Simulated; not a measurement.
`FCOC(F)F` + NH₃ → `NC(F)OCF` + H–F  (substitution at a C–F bond)

Computed with an electronic-structure code on PBE0-D4/def2-TZVP structures; ΔE is electronic, products minus reactants. CBS: MP2 limit from def2 TZ/QZ plus the TZ coupled-cluster correction, frozen cores. This one scheme is used for every species. DFT in def2-TZVPP. B3LYP here is the variant with VWN-RPA as its local correlation; programs differ in this. One conformer a species, not always the lowest.

```json
{"level": "PBE-D4", "ΔE (kJ/mol)": "-10.3"}
{"level": "PBE0-D4", "ΔE (kJ/mol)": "-10.5"}
{"level": "CAM-B3LYP-D4", "ΔE (kJ/mol)": "-7.3"}
{"level": "r2SCAN", "ΔE (kJ/mol)": "-4.0"}
{"level": "B3LYP", "ΔE (kJ/mol)": "-4.2"}
{"level": "CCSD/def2-SVP", "ΔE (kJ/mol)": "-5.6"}
{"level": "SCS-MP2/def2-TZVPP", "ΔE (kJ/mol)": "-11.7"}
{"level": "CCSD/def2-TZVPP", "ΔE (kJ/mol)": "-9.2"}
```

(1) What does CCSD(T)/CBS give? (An estimate is asked.)

Largest T1 diagnostic among the species: 0.012.

Answers

(1) Computed: -15.4 kJ/mol. The listed levels differ from it by 5.1, 4.9, 8.1, 11.4, 11.2, 9.8, 3.7, 6.2 kJ/mol.

Leaving LDA and LC-ωPBE aside and taking each functional with its dispersion term where it has one, the values, not all of them listed here, spread over 12.7 kJ/mol, from revPBE-D4 to B97M-V. LDA lies −6.3 kJ/mol from PBE without D4. In def2-TZVPP, CCSD(T) changes the Hartree–Fock value by −16.1 kJ/mol (the triples alone add −1.6 kJ/mol) and MP2 changes it by −22.2 kJ/mol.

CCSD(T)/CBS has its own doubt, a few kJ/mol and more with outer-core shells, so smaller differences from it don't rank the levels.

Wall-clock times of runs on species here (2 to 11 atoms): revPBE-D4/def2-TZVPP single point (4 runs), 0.15 to 1.6 s each; PBE-D4/def2-TZVPP single point (4 runs), 0.2 to 1.9 s each; B97M-V/def2-TZVPP single point (4 runs), 0.45 to 6 s each; CCSD(T)/def2-TZVPP single point (4 runs), 0.25 s to 2.9 min each. They ran on 2 to 4 threads of various AMD EPYC, Arm Neoverse and Intel Xeon processors (where recorded). Some hosts were shared with other jobs. The program was a development build.
